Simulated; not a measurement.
Al2H5N, SMILES [NH2][AlH][AlH2], a ladder of methods at one geometry

Program: the program's Python interface.

Run as a notebook:

In [1]:
```python
from pathlib import Path

import dft
import numpy as np
```

In [2]:
```python
geometry = (
    dft.Crystal.molecule()
    .atom('N', (-1.246, 0.6718, -1.2416))
    .atom('Al', (0.1558, 0.7347, -0.0151))
    .atom('Al', (1.093, -1.4034, 0.7833))
    .atom('H', (-2.0191, 0.2572, -0.7756))
    .atom('H', (-1.5722, 1.704, -1.4244))
    .atom('H', (0.7451, 2.1447, 0.5052))
    .atom('H', (2.3645, -1.3892, 1.841))
    .atom('H', (0.571, -2.7768, 0.2714))
)
```

In [3]:
```python
job = geometry.calculation().basis(gaussian='def2-SVP')
```

In [4]:
```python
print('functional    E (Ha)        dipole (D)   HOMO (eV)  LUMO (eV)')
for name in ['b3lyp', 'blyp', 'pbe0', 'hf']:
    r = job.functional(name).forces().orbitals().run(threads=1, pin='off', runs_dir='runs').report
    lines = Path(r['orbitals_path']).read_text().splitlines()
    field_of = lambda key: [line.split('=')[1].strip() for line in lines if line.startswith(key)]
    orbitals = [(27.211386 * float(e), s, float(n)) for e, s, n in zip(field_of('Ene='), field_of('Spin='), field_of('Occup='))]
    homo = max(e for e, _, n in orbitals if n > 0.5)
    lumo = min(e for e, _, n in orbitals if n < 0.5)
    dipole = 4.803205 * np.linalg.norm(r['charge_distribution']['dipole_moment_e_ang'])
    print(f'{name:10s} {r["free_energy_ev"] / 27.211386246:14.6f} {dipole:9.3f} {homo:11.3f} {lumo:10.3f}')
```
```text
functional    E (Ha)        dipole (D)   HOMO (eV)  LUMO (eV)
b3lyp         -542.443593     1.618      -6.661     -2.821
blyp          -542.368693     1.686      -5.635     -3.205
pbe0          -542.096256     1.620      -6.863     -2.693
hf            -540.977714     1.597      -9.327      0.026
```

Notes:
- These settings explore the input space; basis and method may be short of convergence.
- The geometry is a force-field or estimated start, not a minimum of this method, and the basis set is short of its limit. A lower total doesn't mark the better method: functionals have no common bound, and MP2 and coupled cluster aren't variational.
- b3lyp holds the VWN-RPA fit, as in Gaussian; the form of ORCA and Turbomole is b3lyp5.
- Levels such as HOMO and LUMO are orbital energies: with these approximate functionals they aren't the ionisation energy and electron affinity, and their gap isn't the fundamental gap.
- Hardware and time: 7 s on 1 thread of Arm Neoverse V2, with other jobs on the host, peak memory 0.2 GiB.
